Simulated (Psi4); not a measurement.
# [PH4]+ (phosphonium) at MP2/6-311G(2df,2pd) (density fitting, density fitting for correlation)

What is the energy change on altering one bond length of [PH4]+ (phosphonium) at MP2/6-311G(2df,2pd) (density fitting, density fitting for correlation)? 

The calculation is run with Psi4 1.11.

4 further runs of the same task are left out: 4 set aside as unsound or not needed.

## Step 1: The system as given

[PH4]+ has 5 atoms, charge +1, and is taken as a singlet. SMILES: `[PH4+]`. The shape is that of a GFN2-xTB optimisation.

Bond lengths: P1–H2 1.375 Å, P1–H3 1.375 Å, P1–H4 1.375 Å, P1–H5 1.375 Å. Angles: H2–P1–H3 109.5°, H2–P1–H4 109.5°, H2–P1–H5 109.5°, H3–P1–H4 109.5°, H3–P1–H5 109.5°, H4–P1–H5 109.5°.

## Step 2: A single-point energy at MP2/6-311G(2df,2pd) (density fitting, density fitting for correlation)

File job.py:

```python
import psi4

psi4.set_memory('1600 MB')
psi4.set_num_threads(1)
psi4.set_output_file('h4p.out', False)

geom = psi4.geometry("""
1 1
P     -0.000020     0.000000     0.000050
H      1.357460    -0.061330     0.210450
H     -0.617320    -1.016050     0.691010
H     -0.261860    -0.133750    -1.343340
H     -0.478250     1.211140     0.441830
units angstrom
symmetry c1
""")

psi4.set_options({
    'basis': '6-311G(2df,2pd)',
    'freeze_core': True,
    'mp2_type': 'df',
})

energy_value = psi4.energy('mp2')
print(f'mp2 energy: {energy_value:.10f} Eh')
for k, v in sorted(psi4.core.scalar_variables().items()):
    print(f'{k:45s} {v:18.10f}')
```

Launch:

```sh
$ python job.py
```

h4p.out:

```text
[...]
  Running in c1 symmetry.
[...]
  Nuclear repulsion =   24.503795143253772
[...]
  Multiplicity = 1
[...]
  Nalpha       = 9
  Nbeta        = 9
[...]
    Number of basis functions: 94
[...]
   @DF-RHF iter   1:  -342.74717090153302    1.27800e-01   2.67045e-03 ADIIS/DIIS
[...]
   @DF-RHF iter   8:  -342.80268115112113   -1.23350e-11   5.66842e-09 DIIS
[...]
    Orbital Energies [Eh]
    ---------------------
    Doubly Occupied:
       1A    -80.267417     2A     -7.811166     3A     -5.706957
       4A     -5.706957     5A     -5.706956     6A     -1.182606
       7A     -0.843670     8A     -0.843650     9A     -0.843604
[...]
  @DF-RHF Final Energy:  -342.80268115112113
   => Energetics <=
    Nuclear Repulsion Energy =             24.5037951432537717
    One-Electron Energy =                -516.7869833157969879
    Two-Electron Energy =                 149.4805070214220564
    Total Energy =                       -342.8026811511211349
[...]
 Multipole Moments:
 ------------------------------------------------------------------------------------
     Multipole            Electronic (a.u.)      Nuclear  (a.u.)        Total (a.u.)
 ------------------------------------------------------------------------------------
 L = 1.  Multiply by 2.5417464519 to convert [e a0] to [Debye]
 Dipole X            :         -0.0001250            0.0000942           -0.0000309
 Dipole Y            :         -0.0000282            0.0000086           -0.0000196
 Dipole Z            :          0.0002079           -0.0002140           -0.0000061
 Magnitude           :                                                    0.0000371
[...]
```

On the terminal:

```text
mp2 energy: -342.9599597366 Eh
CURRENT CORRELATION ENERGY                         -0.1572785855
CURRENT ENERGY                                   -342.9599597366
CURRENT REFERENCE ENERGY                         -342.8026811511
CUSTOM SCS-MP2 CORRELATION ENERGY                  -0.1709444539
CUSTOM SCS-MP2 TOTAL ENERGY                      -342.9736256050
DD SOLVATION ENERGY                                 0.0000000000
HF KINETIC ENERGY                                 342.8447910505
HF POTENTIAL ENERGY                              -685.6474722017
HF TOTAL ENERGY                                  -342.8026811511
HF VIRIAL RATIO                                     1.9998771750
MP2 CORRELATION ENERGY                             -0.1572785855
MP2 DOUBLES ENERGY                                 -0.1572785855
MP2 OPPOSITE-SPIN CORRELATION ENERGY               -0.1367518370
MP2 SAME-SPIN CORRELATION ENERGY                   -0.0205267485
MP2 SINGLES ENERGY                                 -0.0000000000
MP2 TOTAL ENERGY                                 -342.9599597366
NUCLEAR REPULSION ENERGY                           24.5037951433
ONE-ELECTRON ENERGY                              -516.7869833158
PCM POLARIZATION ENERGY                             0.0000000000
PE ENERGY                                           0.0000000000
SCF ITERATION ENERGY                             -342.8026811511
SCF ITERATIONS                                      8.0000000000
SCF TOTAL ENERGY                                 -342.8026811511
SCS-MP2 CORRELATION ENERGY                         -0.1709444539
SCS-MP2 TOTAL ENERGY                             -342.9736256050
TWO-ELECTRON ENERGY                               149.4805070214
```

Wall time 1.4 s (1 thread of Intel Xeon 6975P-C (Granite Rapids), shared host); peak memory 0.2 GiB.

## Step 3: The distorted shape

File h4p.xyz:

```xyz
5
H4P
P      0.191288    -0.484495    -0.176676
H      1.548768    -0.545825     0.033724
H     -0.426012    -1.500545     0.514284
H     -0.070552    -0.618245    -1.520066
H     -0.478250     1.211140     0.441830
```

File h4p.py:

```python
import psi4

psi4.set_memory('1600 MB')
psi4.set_num_threads(1)
psi4.core.set_output_file('h4p.out', False)

with open('h4p.xyz') as f:
    atoms = ''.join(f.readlines()[2:])
molecule = psi4.geometry('1 1\n' + atoms + 'symmetry c1')

psi4.set_options({
    'basis': '6-311G(2df,2pd)',
    'freeze_core': True,
    'mp2_type': 'df',
})

energy_value = psi4.energy('mp2')
print(f'total energy {energy_value:.8f} hartree = {energy_value * 27.211386:.5f} eV')
```

Launch:

```sh
$ python h4p.py
```

h4p.out:

```text
[...]
  Running in c1 symmetry.
[...]
  Nuclear repulsion =   22.732479072474820
[...]
  Multiplicity = 1
[...]
  Nalpha       = 9
  Nbeta        = 9
[...]
    Number of basis functions: 94
[...]
   @DF-RHF iter   1:  -342.68347134823063   -3.38245e-02   2.55375e-03 DIIS/ADIIS
[...]
   @DF-RHF iter   9:  -342.73523657778662   -4.94538e-12   1.96440e-09 DIIS
[...]
    Orbital Energies [Eh]
    ---------------------
    Doubly Occupied:
       1A    -80.279813     2A     -7.817850     3A     -5.713792
       4A     -5.713791     5A     -5.713128     6A     -1.152421
       7A     -0.837877     8A     -0.837829     9A     -0.724284
[...]
  @DF-RHF Final Energy:  -342.73523657778662
   => Energetics <=
    Nuclear Repulsion Energy =             22.7324790724748205
    One-Electron Energy =                -513.3538593337453904
    Two-Electron Energy =                 147.8861436834839651
    Total Energy =                       -342.7352365777866225
[...]
 Multipole Moments:
 ------------------------------------------------------------------------------------
     Multipole            Electronic (a.u.)      Nuclear  (a.u.)        Total (a.u.)
 ------------------------------------------------------------------------------------
 L = 1.  Multiply by 2.5417464519 to convert [e a0] to [Debye]
 Dipole X            :          0.0827634           -0.1636649           -0.0809015
 Dipole Y            :         -0.2100177            0.4147348            0.2047171
 Dipole Z            :         -0.0763888            0.1510629            0.0746741
 Magnitude           :                                                    0.2324443
[...]
```

The script printed:

```text
total energy -342.89790111 hartree = -9330.72715 eV
```

Wall time 1.4 s (1 thread of Intel Xeon 6975P-C (Granite Rapids), shared host); peak memory 0.21 GiB.

## Step 4: Results

Level: MP2/6-311G(2df,2pd) (density fitting, density fitting for correlation), 5 core orbitals frozen.

| quantity | value |
| --- | --- |
| first shape: total energy | -342.95996 Eh |
| first shape: HOMO energy (Hartree–Fock orbitals) | -22.96 eV |
| first shape: LUMO energy (Hartree–Fock orbitals) | -2.47 eV |
| first shape: HOMO–LUMO gap (Hartree–Fock orbitals) | 20.48 eV |
| first shape: correlation energy (5 core orbitals frozen) | -157.3 mEh |
| distorted shape: total energy | -342.89790 Eh |
| distorted shape: HOMO energy (Hartree–Fock orbitals) | -19.71 eV |
| distorted shape: LUMO energy (Hartree–Fock orbitals) | -4.80 eV |
| distorted shape: HOMO–LUMO gap (Hartree–Fock orbitals) | 14.91 eV |
| distorted shape: correlation energy (5 core orbitals frozen) | -162.7 mEh |
| energy change with the P1–H5 bond stretched from 1.375 to 1.925 Å | 1.689 eV |

**Reading.** With the P1–H5 bond stretched from 1.375 to 1.925 Å the energy rises by 1.69 eV (39 kcal/mol). The first shape isn't relaxed at this level, so the change isn't measured from a minimum.
